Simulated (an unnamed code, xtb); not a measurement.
Relative energy of two isomers of H6NSi2+

Structure X is `[NH2+]=[SiH][SiH3]`, a singlet and structure Y is `[NH2+]1[SiH2][SiH2]1`, a singlet. Both are isolated ions in the gas phase, relaxed with B3LYP-D3(BJ)/def2-SVP.

X (Å):

```xyz
9

N     0.0282   -0.4649   -3.8053
Si    0.5719   -1.1566   -2.3894
Si    0.2055   -0.0966   -0.2992
H    -0.4749    0.4219   -3.8522
H     0.1611   -0.8816   -4.7288
H     1.2617   -2.4386   -2.6610
H     1.5717    0.1251    0.2340
H    -0.5860   -1.0866    0.4713
H    -0.5292    1.1438   -0.6445
```

Y (Å):

```xyz
9

N     0.7857   -1.1816   -1.7158
Si    0.4976    0.1451   -3.0717
Si   -0.7483   -0.1470   -1.2078
H     0.1411   -0.5407   -4.3293
H     1.6459    1.0728   -3.0703
H     0.6491   -2.1690   -1.9619
H     1.6327   -1.1149   -1.1392
H    -1.9333   -1.0270   -1.2260
H    -0.4282    0.5865    0.0326
```

Runs give these differences E(Y) − E(X): GFN2-xTB +0.507 eV; HF/STO-3G −0.115 eV (at GFN2-xTB geometries); r2SCAN-D4/def2-SVP −0.092 eV (at GFN2-xTB geometries).

Problem. Estimate which is lower in electronic energy at CCSD(T)/def2-TZVP, and by roughly how much.

Solution. Too close to call at this level: CCSD(T)/def2-TZVP gives E(Y) − E(X) = −0.005 eV.

The same difference at several levels:

| level | geometry | E(Y) − E(X) (eV) | departure from the last row (eV) | job, with rough time for the two |
| --- | --- | --- | --- | --- |
| GFN2-xTB | GFN2-xTB | +0.507 | +0.512 | optimisation |
| HF/STO-3G | GFN2-xTB | −0.115 | −0.110 | single point, 0.3 s |
| r2SCAN-D4/def2-SVP | GFN2-xTB | −0.092 | −0.087 | single point, 4.7 s |
| B3LYP-D3(BJ)/def2-SVP | B3LYP-D3(BJ)/def2-SVP | +0.007 | +0.012 | optimisation, 50 s |
| HF/def2-TZVP | B3LYP-D3(BJ)/def2-SVP | +0.123 | +0.128 | part of the CCSD(T) run |
| MP2/def2-TZVP | B3LYP-D3(BJ)/def2-SVP | −0.046 | −0.041 | part of the CCSD(T) run |
| CCSD(T)/def2-TZVP | B3LYP-D3(BJ)/def2-SVP | −0.005 |  | single point, 38 s |

As drawn, Y has 2 N–Si in place of 1 N=Si. Structure X has no ring, Y a 3-membered ring.

The largest departure from CCSD(T)/def2-TZVP is that of GFN2-xTB, 0.512 eV.

With harmonic frequencies from B3LYP-D3(BJ)/def2-SVP (ideal gas, rigid rotor, one conformer each, 1000 K, 1 atm): the zero-point term adds +0.041 eV; ΔH is −0.003 and ΔG +0.357 eV.

The correlated steps freeze 11 core orbitals. Programs: unnamed code, xtb 6.7.1; the last row on 1 thread of Arm Neoverse V1 on a shared host.
